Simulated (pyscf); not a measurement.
This saddle point was located with ωB97X-D3(BJ)/def2-SVP in PySCF.

```xyz
8

C      0.8581     0.0642     0.9738
Zn    -0.5549     1.2372    -1.4065
H      1.2170     0.6701     1.8187
H      1.4976     0.2536     0.0870
H      0.8841    -1.0076     1.2191
H     -0.0720     1.6638    -2.7832
Cl    -1.2142     0.6237     0.5561
H     -2.7146     1.1132     0.0311
```
Charge 0, spin multiplicity 1.

Surface: singlet, charge 0. Lowest wavenumbers (cm⁻¹): 497i, 54, 212, 393, 403.

**Question.** What reaction is this the transition state of?

**Answer.** H₃C–ZnH + HCl ⇌ H₃C–Cl + ZnH₂, a four-centre exchange read from left to right: C–Zn, Cl–H broken and C–Cl, H–Zn formed. At CCSD(T)/def2-TZVPP + ΔMP2(QZVPP) it lies +79.9 kcal/mol from the left side and +64.8 kcal/mol from the right (each side as separated species at their lowest minima found). On the reactant side the descent ends in a complex, 4.0 kcal/mol under the separated species and 90.0 kcal/mol under the saddle at ωB97X-D3(BJ)/def2-TZVP. On the product side the descent ends in a complex, 6.4 kcal/mol under the separated species and 80.4 kcal/mol under the saddle at ωB97X-D3(BJ)/def2-TZVP. At the saddle there is also a short Cl–Zn contact that neither side keeps. At ωB97X-D3(BJ)/def2-TZVP the barrier from the zero used here is 86.0 kcal/mol. The same reactants have a lower exit, to CH₄ + Cl–ZnH (barrier +9.2 kcal/mol at ωB97M-D3(BJ)/def2-TZVP, against +85.9 kcal/mol here). One saddle was located; it need not be the lowest between these sides. A restricted solution here is unstable towards spin polarisation, so biradical character is likely and single-reference numbers are less safe. The CCSD(T) − MP2 part came from the unnamed code, without density fitting, on the same reference. The frozen core leaves the outer d or s,p core shells of the metals and heavy elements correlated in the MP2 and CC values, and def2-TZVPP describes them poorly, which can shift differences by a few kcal/mol. Elements up to Kr have no core potential and no relativistic terms here.
